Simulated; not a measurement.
in.yaml

```yaml
crystal:
  periodic: [false, false, false]
  atoms:
    - {symbol: Al, position_ang: [0.000000, 0.651584, 2.580537]}
    - {symbol: Al, position_ang: [0.000000, -1.242085, 0.821113]}
    - {symbol: Ga, position_ang: [0.000000, 0.219542, -1.325862]}
    - {symbol: H, position_ang: [0.000000, 0.620606, 0.656125]}
basis:
  gaussian: {orbitals: 6-31G}
magnetization: {spin_polarized: false}
hamiltonian: {xc: {name: PBE0}}
correlation: {method: qcisd_t, electrons: outside_noble_gas}
scf: {lower_state_search: off}
output: {forces: true}
```

```sh
$ dft run in.yaml --threads 1 --pin off --events-out ev --progress --plain --max-ram 2393MiB
```

Problem. One thing in this input was set wrong on purpose, beside settings that are merely unusual. What is the gravest fault, and what does the program do?

Solution. A method name that the input doesn't accept. How the run ends: refused.
```
Error: YAML parse error: error: line 12 column 23: unknown variant `qcisd_t`, expected one of mp2, rpa, ccsd, ccsd_t, bccd, bccd_t, ccsdt, ccsdt_q, ccsdt_q_b, ccsdtq, fci, sc_nevpt2, fic_nevpt4_sd, fic_mrcisd_q, fic_mrcisd_q_relaxed
  --> <input>:12:23
   |
10 | magnetization: {spin_polarized: false}
11 | hamiltonian: {xc: {name: PBE0}}
12 | correlation: {method: qcisd_t, electrons: outside_noble_gas}
   |                       ^ unknown variant `qcisd_t`, expected one of mp2, rpa, ccsd, ccsd_t, bccd, bccd_t, ccsdt, ccsdt_q, ccsdt_q_b, ccsdtq, fci, sc_nevpt2, fic_nevpt4_sd, fic_mrcisd_q, fic_mrcisd_q_relaxed
13 | scf: {lower_state_search: off}
14 | output: {forces: true}
   |
```

Timing: the CCSD(T)/6-31G run behind this (4 atoms in its input) lasted 0.03 s of wall time on one thread of Arm Neoverse V1. The host was shared, so the time is rough. The program was a development build.
